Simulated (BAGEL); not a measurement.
# C5H6 (Cyclopropylacetylene): HF/STO-3G (density fitting with cc-pvqz-jkfit)

Aim: the energy change on altering one bond length of C5H6 (Cyclopropylacetylene) at HF/STO-3G (density fitting with cc-pvqz-jkfit), from 2 runs. 

The results are computed with BAGEL 1.2.2.

1 further run of the same task is left out (set aside as unsound or not needed). Runs told in other sessions of the task aren't counted.

### Step 1. The molecule

The species is C5H6 (11 atoms), meant as a singlet with charge 0. As SMILES, `C#CC1CC1`. The coordinates come from a PBE0-D4/def2-TZVP relaxation.

Bond lengths: C1–C2 1.202 Å, C2–C3 1.431 Å, C3–C4 1.509 Å, C3–C5 1.509 Å, C4–C5 1.490 Å, C1–H6 1.064 Å, C3–H7 1.085 Å, C4–H8 1.082 Å, C4–H9 1.082 Å, C5–H10 1.082 Å, C5–H11 1.082 Å. Some angles: C1–C2–C3 179.7°, C2–C3–C4 119.7°, C2–C3–C5 119.7°, C4–C3–C5 59.2°, C3–C4–C5 60.4°, C3–C5–C4 60.4°, C2–C1–H6 179.9°, C2–C3–H7 114.7°, C4–C3–H7 116.2°, C5–C3–H7 116.2°.

### Step 2. A single-point energy at HF/STO-3G (density fitting with cc-pvqz-jkfit)

Input file input.json:

```json
{ "bagel" : [

{
  "title" : "molecule",
  "basis" : "sto-3g",
  "df_basis" : "cc-pvqz-jkfit",
  "angstrom" : "true",
  "geometry" : [
    { "atom" : "C", "xyz" : [      -0.880050,       2.330670,       0.192200 ] },
    { "atom" : "C", "xyz" : [      -0.254180,       1.307990,       0.273320 ] },
    { "atom" : "C", "xyz" : [       0.486500,       0.087680,       0.365950 ] },
    { "atom" : "C", "xyz" : [      -0.242610,      -1.233110,       0.349850 ] },
    { "atom" : "C", "xyz" : [       0.570800,      -0.827780,      -0.830320 ] },
    { "atom" : "H", "xyz" : [      -1.432660,       3.237020,       0.121880 ] },
    { "atom" : "H", "xyz" : [       1.369910,       0.139390,       0.993060 ] },
    { "atom" : "H", "xyz" : [       0.137270,      -2.012830,       0.997560 ] },
    { "atom" : "H", "xyz" : [      -1.320260,      -1.192890,       0.263260 ] },
    { "atom" : "H", "xyz" : [       1.516390,      -1.325460,      -1.003400 ] },
    { "atom" : "H", "xyz" : [       0.048890,      -0.510660,      -1.723360 ] }
  ]
},

{ "title" : "hf" },

{ "title" : "print", "file" : "orbitals.molden", "orbitals" : "true" }

]}
```

The run is started by

```
$ BAGEL_NUM_THREADS=1 BAGEL input.json > input.out
```

The program printed:

```text
* using 1 threads per process

  ===============================================================
  ===============================================================

  *** Geometry ***

  { "atom" : "C", "xyz" : [     -1.663053,      4.404328,      0.363205 ] },
  { "atom" : "C", "xyz" : [     -0.480331,      2.471743,      0.516500 ] },
  { "atom" : "C", "xyz" : [      0.919352,      0.165691,      0.691545 ] },
  { "atom" : "C", "xyz" : [     -0.458466,     -2.330240,      0.661121 ] },
  { "atom" : "C", "xyz" : [      1.078656,     -1.564277,     -1.569077 ] },
  { "atom" : "H", "xyz" : [     -2.707335,      6.117081,      0.230320 ] },
  { "atom" : "H", "xyz" : [      2.588755,      0.263409,      1.876611 ] },
  { "atom" : "H", "xyz" : [      0.259403,     -3.803697,      1.885115 ] },
  { "atom" : "H", "xyz" : [     -2.494930,     -2.254235,      0.497489 ] },
  { "atom" : "H", "xyz" : [      2.865562,     -2.504756,     -1.896151 ] },
  { "atom" : "H", "xyz" : [      0.092389,     -0.965008,     -3.256678 ] },

  Number of auxiliary basis functions:      836

  Since a DF basis is specified, we compute 2- and 3-index integrals:
    o Being stored without compression. Storage requirement is 0.006 GB

  Number of basis functions:       31
  Number of electrons      :       36

    * METHOD: MOLECULE                             0.72

  *** RHF ***

  === Nuclear Repulsion ===
   148.0693349678

      * DIIS with orbital gradients will be used.

  === RHF iteration (sto-3g) ===
      0       -190.34628244          0.00955975           0.04
      1       -190.38470980          0.00370492           0.04
      2       -190.38786890          0.00209363           0.04
      3       -190.38891238          0.00029424           0.04
      4       -190.38893551          0.00002151           0.04
      5       -190.38893573          0.00001040           0.04
      6       -190.38893580          0.00000591           0.04
      7       -190.38893584          0.00000220           0.04
      8       -190.38893584          0.00000026           0.04
      9       -190.38893584          0.00000012           0.04
     10       -190.38893584          0.00000004           0.04
     11       -190.38893584          0.00000000           0.04
    * SCF iteration converged.

    * Permanent dipole moment:
           (   -0.058701,     0.212668,     0.032464) a.u.

    * METHOD: HF                                   0.60

    * METHOD: PRINT                                0.00

  ===============================================================
```

Run time: 1.4 s. Hardware: 1 thread of Arm Neoverse V1, shared host; peak memory 0.082 GiB.

### Step 3. The distorted shape at the same level

Input file calc.json:

```json
{ "bagel" : [

{
  "title" : "molecule",
  "basis" : "sto-3g",
  "df_basis" : "cc-pvqz-jkfit",
  "angstrom" : true,
  "geometry" : [
    { "atom" : "C", "xyz" : [   -1.472590,    3.306911,    0.118097 ] },
    { "atom" : "C", "xyz" : [   -0.846720,    2.284231,    0.199217 ] },
    { "atom" : "C", "xyz" : [    0.486500,    0.087680,    0.365950 ] },
    { "atom" : "C", "xyz" : [   -0.242610,   -1.233110,    0.349850 ] },
    { "atom" : "C", "xyz" : [    0.570800,   -0.827780,   -0.830320 ] },
    { "atom" : "H", "xyz" : [   -2.025200,    4.213261,    0.047777 ] },
    { "atom" : "H", "xyz" : [    1.369910,    0.139390,    0.993060 ] },
    { "atom" : "H", "xyz" : [    0.137270,   -2.012830,    0.997560 ] },
    { "atom" : "H", "xyz" : [   -1.320260,   -1.192890,    0.263260 ] },
    { "atom" : "H", "xyz" : [    1.516390,   -1.325460,   -1.003400 ] },
    { "atom" : "H", "xyz" : [    0.048890,   -0.510660,   -1.723360 ] }
  ]
},
{ "title" : "hf" },
{ "title" : "print", "file" : "orbitals.molden", "orbitals" : true }

]}
```

The run is started by

```
$ BAGEL_NUM_THREADS=1 BAGEL calc.json > calc.out
```

The program printed:

```text
* using 1 threads per process

  ===============================================================
  ===============================================================

  *** Geometry ***

  { "atom" : "C", "xyz" : [     -2.782792,      6.249156,      0.223171 ] },
  { "atom" : "C", "xyz" : [     -1.600069,      4.316571,      0.376466 ] },
  { "atom" : "C", "xyz" : [      0.919352,      0.165691,      0.691545 ] },
  { "atom" : "C", "xyz" : [     -0.458466,     -2.330240,      0.661121 ] },
  { "atom" : "C", "xyz" : [      1.078656,     -1.564277,     -1.569077 ] },
  { "atom" : "H", "xyz" : [     -3.827073,      7.961909,      0.090285 ] },
  { "atom" : "H", "xyz" : [      2.588755,      0.263409,      1.876611 ] },
  { "atom" : "H", "xyz" : [      0.259403,     -3.803697,      1.885115 ] },
  { "atom" : "H", "xyz" : [     -2.494930,     -2.254235,      0.497489 ] },
  { "atom" : "H", "xyz" : [      2.865562,     -2.504756,     -1.896151 ] },
  { "atom" : "H", "xyz" : [      0.092389,     -0.965008,     -3.256678 ] },

  Number of auxiliary basis functions:      836

  Since a DF basis is specified, we compute 2- and 3-index integrals:
    o Being stored without compression. Storage requirement is 0.006 GB

  Number of basis functions:       31
  Number of electrons      :       36

    * METHOD: MOLECULE                             0.74

  *** RHF ***

  === Nuclear Repulsion ===
   130.2812654056

      * DIIS with orbital gradients will be used.

  === RHF iteration (sto-3g) ===
      0       -190.00172337          0.01506305           0.05
      1       -190.07465140          0.01357268           0.05
      2       -190.11526856          0.00286464           0.05
      3       -190.11779363          0.00102044           0.04
      4       -190.11816238          0.00027676           0.04
      5       -190.11818679          0.00007019           0.04
      6       -190.11818937          0.00002721           0.04
      7       -190.11818990          0.00000741           0.04
      8       -190.11818992          0.00000490           0.04
      9       -190.11818992          0.00000134           0.04
     10       -190.11818992          0.00000046           0.05
     11       -190.11818992          0.00000021           0.04
     12       -190.11818992          0.00000010           0.04
     13       -190.11818992          0.00000003           0.04
     14       -190.11818993          0.00000001           0.05
     15       -190.11818993          0.00000001           0.04
    * SCF iteration converged.

    * Permanent dipole moment:
           (   -0.632035,     1.375545,     0.035603) a.u.

    * METHOD: HF                                   0.82

    * METHOD: PRINT                                0.00

  ===============================================================
```

Run time: 1.7 s. Hardware: 1 thread of Arm Neoverse V1, shared host; peak memory 0.082 GiB.

### Step 4. Results

At HF/STO-3G (density fitting with cc-pvqz-jkfit):

| quantity | value |
| --- | --- |
| first shape: total energy | -190.38894 Eh |
| first shape: dipole moment | 0.57 D |
| first shape: HOMO energy | -8.20 eV |
| first shape: LUMO energy | 9.99 eV |
| first shape: HOMO–LUMO gap | 18.20 eV |
| distorted shape: total energy | -190.11819 Eh |
| distorted shape: dipole moment | 3.85 D |
| distorted shape: HOMO energy | -7.78 eV |
| distorted shape: LUMO energy | 2.67 eV |
| distorted shape: HOMO–LUMO gap | 10.45 eV |
| energy change with the C2–C3 bond stretched from 1.431 to 2.575 Å | 7.367 eV |

One bond (distorted shape) is far stretched, which a spin-restricted single reference describes badly; a broken-symmetry solution may lie lower. With the C2–C3 bond stretched from 1.431 to 2.575 Å the energy rises by 7.37 eV (711 kJ/mol). The first shape isn't relaxed at this level, so the change isn't measured from a minimum. A restricted reference can't describe the breaking bond well at this length. The minimal basis adds a large error of its own.
